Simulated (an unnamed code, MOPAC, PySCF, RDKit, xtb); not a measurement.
Dimer: CH4O (SMILES CO) (first 6 atoms) with CH4O (SMILES CO); geometry from B3LYP-D3(BJ)/def2-TZVP, rigid monomers moved along the line of their centres of mass till O2···H12 is 3.36 Å.
(charge 0, multiplicity 1):
```xyz
12

C      0.3047    -0.5928    -0.1516
O     -0.6332     0.2390     0.5350
H      0.0647    -1.6530    -0.0359
H      1.2762    -0.4058     0.3010
H      0.3547    -0.3419    -1.2145
H     -1.5125     0.0886     0.1731
C      0.6394     0.5634     5.4210
O     -0.0509    -0.4653     4.7383
H      1.5492     0.8766     4.8935
H      0.9307     0.1727     6.3964
H      0.0130     1.4496     5.5808
H     -0.3011    -0.1363     3.8600
```

```tsv
level	interaction energy (kcal/mol)	cost
MMFF94	-1.51	-
UFF	-0.31	-
AM1	-0.72	-
PM6	-1.06	-
GFN1-xTB	-1.13	-
GFN2-xTB	-1.54	-
HF/STO-3G (no counterpoise)	-0.81	-
HF/6-31G*	-1.57	-
PBE/def2-TZVPPD	-1.43	×1
r2SCAN/def2-TZVPPD	-1.41	×2
r2SCAN-D3(BJ)/def2-TZVPPD	-1.56	×2
r2SCAN-D4/def2-TZVPPD	-1.55	×2
B3LYP/3-21G (no counterpoise)	-1.72	-
B3LYP/6-31G*	-1.40	-
PBE0/def2-TZVPPD	-1.42	×1
M06-2X/6-31G* (no counterpoise)	-1.90	-
MP2/6-31G*	-1.62	-
MP2/aug-cc-pVDZ	-1.56	-
SCS-MP2/aug-cc-pVDZ	-1.50	-
CCSD(T)/aug-cc-pVDZ	-1.55	×10
```

The rows run from -1.90 (M06-2X/6-31G* (no counterpoise)) to -0.31 kcal/mol (UFF). The dispersion term adds -0.15 in r2SCAN-D3(BJ), -0.15 in r2SCAN-D4. The 3 functionals in def2-TZVPPD without D3 or D4 span 0.02, from PBE to r2SCAN.

Counterpoise-corrected where a basis set is named; no monomer relaxation. Rows marked so take none. RDKit's UFF carries no charges.

Cores are frozen in the correlated methods. Rows in 3-21G, 6-31G*, STO-3G carry no dispersion term and start afresh at each structure (6-31G* with six Cartesian d functions). MP2/6-31G* freezes PySCF's default core. The state that AM1, PM6 reach isn't checked.

Run with the unnamed code; MOPAC for AM1, PM6 (differences of heats of formation); PySCF for 3-21G rows, 6-31G* rows, STO-3G rows, the dispersion terms; RDKit for the force fields; xtb for the GFN methods.

Costs are rough ratios of core time to PBE/def2-TZVPPD (about 10 s over the structures, on one shared machine); a dash marks a level with no comparable run of its own.
